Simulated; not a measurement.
Input

```yaml
crystal:
  lattice:
    - [-1.9371262671, 1.9403186186, 1.5755713054]
    - [1.9403186186, -1.9371262671, 1.5755713054]
    - [1.9375352321, 1.9375352321, -1.5717016391]
  atoms:
    - { symbol: Pa, position: [0.0, 0.0, 0.0] }
hamiltonian:
  xc: pbesol
  pseudopotentials:
    kind: paw
    paw:
      Pa: "pseudopotentials/Pa.paw"
basis:
  ecutwfc: 420
  fft_grid_basis: typed
kpoints:
  mp_grid: { grid: [21, 21, 19], shift: [0, 0, 0] }
magnetization:
  spin_polarized: false
scf:
  occupations: { method: fermi_dirac, width: 0.1 }
```

Terminal output

```
Warning: the record states the generating functional pbe (its physics header spells it `PBE`), which answers neither for hamiltonian.xc's functional nor for the pbesol family's — results may be inconsistent (PPs are generated against a specific XC)
band count auto-derived: 16 (N_el = 13.0; filled up to band 7; 11 by the electrons, moments and atoms)
Engine: dft, aarch64-unknown-linux-gnu
Pseudopotentials: kind: paw
Pseudopotential: Pa, paw, valence charge 13, recommended cutoff 420 eV (normal) 
Functional definition: PBEsol
  exchange = pbesol_x
  correlation = pbesol_c
Crystal: 1 atoms, lattice volume = 23.693 Å³
Basis set: ecut = 420 eV, 449 PW (Γ)
Bands: 16, of which v1, the nominal top of the filled ones, is band 7 counted from 1 (6 counted from 0)
Symmetry: 4 space group operations
Space group: C2/m (ITA 12), of the structure as read, at distance tolerance 2.9e-5 Å
k-points: 2200 of 8379
Non-local potential: Pa, projectors of the file, l = 0: 3, l = 1: 2, l = 2: 2, l = 3: 3
PAW form: soft (Blöchl's): semilocal exchange-correlation on the pseudo side does not see the compensation charge
PAW frozen core: Pa, regenerated for the run's functional, and the local potential with it (the file was generated under x = pbe(κ = 0.804, μ = 0.2195149727645171), c = pbe(β = 0.06672455060314922))
PAW one-centre angular grid: Pa, 590 points (default); XC on 64 Gauss nodes
Initial density: superposition of atomic densities (neutral atoms: chi_scale 0, normalization atom), corrected by the library's trained network
Initial wavefunctions: pseudopotential atomic-orbital guess
Functional: x = pbesol(κ = 0.804, μ = 0.12345679012345678), c = pbesol(β = 0.046)
SCF iter   1: F=—  HF=-13466.924644 eV  |F-HF|=—  |Δ(HF+E_count)|=         —  Δρ=1.20e-2  dr2=1.61e-2  ethr=1.77e-3  ⟨swp⟩=5.7  Hψ=206060  notcnv=0
SCF iter   2: F=—  HF=-13466.924958 eV  |F-HF|=—  |Δ(HF+E_count)|=   3.14e-4  Δρ=7.31e-3  dr2=7.34e-3  ethr=1.24e-4  ⟨swp⟩=1.0  Hψ=52800  notcnv=0
SCF iter   3: F=—  HF=-13466.924464 eV  |F-HF|=—  |Δ(HF+E_count)|=   4.94e-4  Δρ=7.07e-4  dr2=1.41e-4  ethr=5.64e-5  ⟨swp⟩=2.0  Hψ=40466  notcnv=0
SCF iter   4: F=—  HF=-13466.924410 eV  |F-HF|=—  |Δ(HF+E_count)|=   5.41e-5  Δρ=2.58e-4  dr2=1.41e-5  ethr=1.09e-6  ⟨swp⟩=2.5  Hψ=46317  notcnv=0
SCF iter   5: F=—  HF=-13466.924404 eV  |F-HF|=—  |Δ(HF+E_count)|=   5.80e-6  Δρ=2.55e-5  dr2=1.03e-7  ethr=1.08e-7  ⟨swp⟩=2.2  Hψ=49531  notcnv=0
SCF iter   6: F=-13466.924404 eV  HF=-13466.924404 eV  |F-HF|=3.64e-10  |Δ(HF+E_count)|=   1.99e-8  Δρ=3.18e-6  dr2=1.56e-9  ethr=7.69e-10  ⟨swp⟩=2.0  Hψ=58989  notcnv=0
SCF 1 converged in 6 iterations: F = -13466.924404 eV  dr2 = 1.56e-9
SCF converged after 6 iterations
Free energy (F): -13466.924404 eV
Harris-Foulkes:  -13466.924404 eV  (|F-HF|=3.64e-10)
Internal energy: -13466.846993 eV  (E = F + TS)
E sigma→0 (E₀):  -13466.885698 eV
Entropy (-TS):   -0.077412 eV (-77.412 meV/atom)
Fermi energy:    21.039833 eV
--- Per-component energies (eV) ---
  E_band       = 75.120578
  E_kinetic    = 253.491610
  E_local      = -262.363217  (includes V_loc(G=0)·N_el)
  E_nonlocal   = 192.470133
  E_hartree    = 87.764530
  E_xc         = -235.924176
  E_vxc        = -181.488099  (∫ρ·V_xc dr)
  E_paw        = -12281.010052  (= ΣΔE_a)
  E_vpaw       = -102.518466  (= ΣTr[D̂ρ^β])
  E_aug_tail   = 0.000003  (compensation charges beyond the density's cutoff)
  E_ewald      = -1221.433586
  E_core_change = 0.157762  (= ΣΔE_core)
  E_smearing   = -0.077412  (= −TS)
  E_closure    = 0.000000  (closes the sum)
  Σ components = -13466.924404   (vs F -13466.924404, Δ=0.00e0)
```

The run behind this needed 14 s (wall time) on 4 threads (processor not recorded). The program was a development build.
